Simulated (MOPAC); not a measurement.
**C4H10S (SMILES CC(C)CS) at PM6-DH+**

What is the vertical ionisation energy of C4H10S at PM6-DH+? 

Program for the calculation: MOPAC 23.2.5.

4 further runs of the same task are left out: 1 that didn't finish, 3 set aside as unsound or not needed.

**1. The structure to begin with**

C4H10S: 15 atoms, total charge 0, spin state singlet. As SMILES, `CC(C)CS`. Geometry: optimised at PM6-DH+. This is one conformer, not always the lowest.

Bond lengths: C1–C2 1.532 Å, C2–C3 1.536 Å, C2–C4 1.535 Å, C4–S5 1.824 Å, C1–H6 1.097 Å, C1–H7 1.095 Å, C1–H8 1.095 Å, C2–H9 1.122 Å, C3–H10 1.095 Å, C3–H11 1.095 Å, C3–H12 1.096 Å, C4–H13 1.105 Å, C4–H14 1.104 Å, S5–H15 1.349 Å. Some angles: C1–C2–C3 110.4°, C1–C2–C4 111.5°, C3–C2–C4 109.3°, C2–C4–S5 107.5°, C1–C2–H9 108.5°, C3–C2–H9 107.9°, C4–C2–H9 109.1°, C2–C1–H6 111.7°, C2–C1–H7 112.0°, C2–C1–H8 111.2°.

**2. Vibrational wavenumbers at PM6-DH+**

The input, mol.mop:

```
PM6-DH+ FORCE SINGLET THERMO(298,398,100) THREADS=1 AUX(PRECISION=6)

CC(C)CS
C     -1.080873 +1    -0.708231 +1     0.855346 +1
C      0.203865 +1    -0.015769 +1     0.388861 +1
C      1.278509 +1    -1.057150 +1     0.040501 +1
C     -0.051058 +1     0.878108 +1    -0.833152 +1
S     -0.997861 +1     2.329213 +1    -0.262438 +1
H     -1.853583 +1     0.017740 +1     1.138524 +1
H     -1.508671 +1    -1.346458 +1     0.074854 +1
H     -0.895112 +1    -1.340402 +1     1.730302 +1
H      0.594699 +1     0.614614 +1     1.230070 +1
H      2.224342 +1    -0.583235 +1    -0.241898 +1
H      0.968189 +1    -1.702027 +1    -0.788566 +1
H      1.485056 +1    -1.709269 +1     0.896826 +1
H      0.900969 +1     1.208339 +1    -1.285710 +1
H     -0.615209 +1     0.337732 +1    -1.613584 +1
H     -1.036928 +1     3.028820 +1    -1.414934 +1
```

Run with:

```console
$ mopac mol.mop
```

mol.out:

```text
MOPAC v23.2.5
PM6-DH+ CALCULATION RESULTS
[...]
           Empirical Formula: C4 H10 S  =    15 atoms
      MOLECULAR POINT GROUP   :   C1
[...]
 DIPOLE           X         Y         Z       TOTAL
 POINT-CHG.     0.603     1.086     0.738     1.445
 HYBRID        -0.038     0.451     0.126     0.470
 SUM            0.564     1.537     0.863     1.851
          GRADIENT NORM =   0.08900
[...]
          ZERO POINT ENERGY      75.407 KCAL/MOL
[...]
 FREQUENCY            66.00         C  2 -- C  4         +12.5% (651.7%)      0.0%
[...]
 FREQUENCY           117.96         C  4 -- S  5         +14.1% (130.4%)      0.4%
[...]
 FREQUENCY          2706.24         C  3 -- H 11         +25.3% ( 51.4%)     99.5%
[...]
 FREQUENCY          2734.38         C  4 -- H 14         +51.0% ( 70.3%)     97.0%
[...]
 FREQUENCY          2789.84         C  1 -- H  7         +21.4% ( 44.5%)     96.2%
[...]
 FREQUENCY          2792.22         C  3 -- H 11         +20.7% ( 43.8%)     95.8%
[...]
   TEMP. (K)   PARTITION FUNCTION   H.O.F.    ENTHALPY  HEAT CAPACITY ENTROPY
                                   KCAL/MOL   CAL/MOLE    CAL/K/MOL  CAL/K/MOL
 298.00  VIB.     0.8748D+02                  3041.9545    20.0627    19.0935
         ROT.     0.1623D+06                   888.2803     2.9808    26.8218
         INT.     0.1420D+08                  3930.2349    23.0435    45.9153
         TRA.     0.8280D+27                  1480.4672     4.9680    39.4078
         TOT.                      -21.966    5410.7020    28.0115    85.3230
 298.00  VIB.     0.8748D+02                  3041.9545    20.0627    19.0935
         ROT.     0.1623D+06                   888.2803     2.9808    26.8218
[...]
           FORCE CONSTANT IN CARTESIAN COORDINATES (Millidynes/A)
    ATOM   CHEMICAL       X               Y               Z
   NUMBER   SYMBOL  FORCE CONSTANT  FORCE CONSTANT  FORCE CONSTANT
      1       C        7.050012        6.418635        6.387867
      2       C        7.617587        7.291562        7.114705
      3       C        6.537904        6.903603        6.354344
      4       C        6.165639        5.031125        6.562864
      5       S        1.439010        3.915635        3.391786
      6       H        1.244645        3.606890        0.535579
      7       H        1.244291        1.236239        2.922809
      8       H        1.212649        1.374393        2.803714
      9       H        1.117277        1.466287        3.084150
     10       H        4.139916        0.706632        0.542319
[...]
 * JOB ENDED NORMALLY *
[...]
```

Wall time 0.52 s (1 thread of AMD EPYC 7R43 (Zen 3), shared host).

**3. The doublet cation: the energy at PM6-DH+**

The input, input.mop:

```
PM6-DH+ UHF 1SCF DISP CHARGE=1 DOUBLET AUX(PRECISION=9) THREADS=1


C     -1.080873 1    -0.708231 1     0.855346 1
C      0.203865 1    -0.015769 1     0.388861 1
C      1.278509 1    -1.057150 1     0.040501 1
C     -0.051058 1     0.878108 1    -0.833152 1
S     -0.997861 1     2.329213 1    -0.262438 1
H     -1.853583 1     0.017740 1     1.138524 1
H     -1.508671 1    -1.346458 1     0.074854 1
H     -0.895112 1    -1.340402 1     1.730302 1
H      0.594699 1     0.614614 1     1.230070 1
H      2.224342 1    -0.583235 1    -0.241898 1
H      0.968189 1    -1.702027 1    -0.788566 1
H      1.485056 1    -1.709269 1     0.896826 1
H      0.900969 1     1.208339 1    -1.285710 1
H     -0.615209 1     0.337732 1    -1.613584 1
H     -1.036928 1     3.028820 1    -1.414934 1
```

Run with:

```console
$ mopac input.mop
```

input.out (excerpt; [...] marks lines left out):

```text
MOPAC v23.2.5
PM6-DH+ CALCULATION RESULTS
[...]
           Empirical Formula: C4 H10 S  =    15 atoms
      MOLECULAR POINT GROUP   :   C1
[...]
     SCF FIELD WAS ACHIEVED
[...]
                              SUM =        174.64116 KCAL/MOL = FINAL HEAT OF FORMATION
          TOTAL ENERGY            =       -792.52454 EV
          ELECTRONIC ENERGY       =      -3356.25018 EV
          CORE-CORE REPULSION     =       2563.72564 EV
          COSMO AREA              =        136.67 SQUARE ANGSTROMS
          COSMO VOLUME            =        130.04 CUBIC ANGSTROMS
          IONIZATION POTENTIAL    =         15.794769 EV
          ALPHA SOMO LUMO (EV)    =        -15.817 -6.041
          BETA  SOMO LUMO (EV)    =        -15.795 -8.148
          NO. OF ALPHA ELECTRONS  =         16
          NO. OF BETA  ELECTRONS  =         15
          MOLECULAR WEIGHT        =         90.1830         POINT GROUP:  C1
[...]
                             CARTESIAN COORDINATES
   1    C       -1.080873000    -0.708231000     0.855346000
[...]
              NET ATOMIC CHARGES AND DIPOLE CONTRIBUTIONS
  ATOM NO.   TYPE          CHARGE      No. of ELECS.   s-Pop       p-Pop       d-Pop
    1          C          -0.518274        4.5183     1.09141     3.42686
    2          C           0.037777        3.9622     1.08016     2.88207
    3          C          -0.496520        4.4965     1.08935     3.40717
    4          C          -0.462674        4.4627     1.14460     3.31807
    5          S           0.647695        5.3523     1.89243     3.26718     0.19270
    6          H           0.148355        0.8516     0.85164
    7          H           0.175743        0.8243     0.82426
    8          H           0.193075        0.8069     0.80693
    9          H           0.130691        0.8693     0.86931
   10          H           0.165766        0.8342     0.83423
   11          H           0.172765        0.8272     0.82724
   12          H           0.186716        0.8133     0.81328
[...]
 DIPOLE           X         Y         Z       TOTAL
 POINT-CHG.    -1.550     5.003    -2.022     5.615
 HYBRID        -0.019    -0.116    -0.270     0.295
 SUM           -1.569     4.888    -2.292     5.622
[...]
                    (S**2)  =    0.760529
[...]
 * JOB ENDED NORMALLY *
[...]
```

Wall time 0.06 s (1 thread of AMD EPYC 7R43 (Zen 3), shared host).

**4. What came out**

At PM6-DH+:

| quantity | value |
| --- | --- |
| run 2, PM6-DH+: heat of formation | -22.0 kcal/mol |
| run 2, PM6-DH+: lowest harmonic wavenumber | 66 cm⁻¹ |
| run 2, PM6-DH+: highest harmonic wavenumber | 2792 cm⁻¹ |
| run 2, PM6-DH+: zero-point energy | 315.5 kJ/mol |
| doublet cation: total energy | -29.12474 Eh |
| doublet cation: HOMO energy (over α and β) | -15.79 eV |
| doublet cation: LUMO energy (over α and β) | -8.15 eV |
| doublet cation: dispersion energy | -3.49 kJ/mol |
| doublet cation: heat of formation | 174.6 kcal/mol |
| doublet cation: ⟨S²⟩ | 0.761 |
| vertical ionisation energy (to the doublet cation) | 8.526 eV |

In words: Removing an electron at fixed nuclei costs 8.53 eV (197 kcal/mol). All 39 modes (run 2, PM6-DH+) are real, so the shape is a minimum at this level.
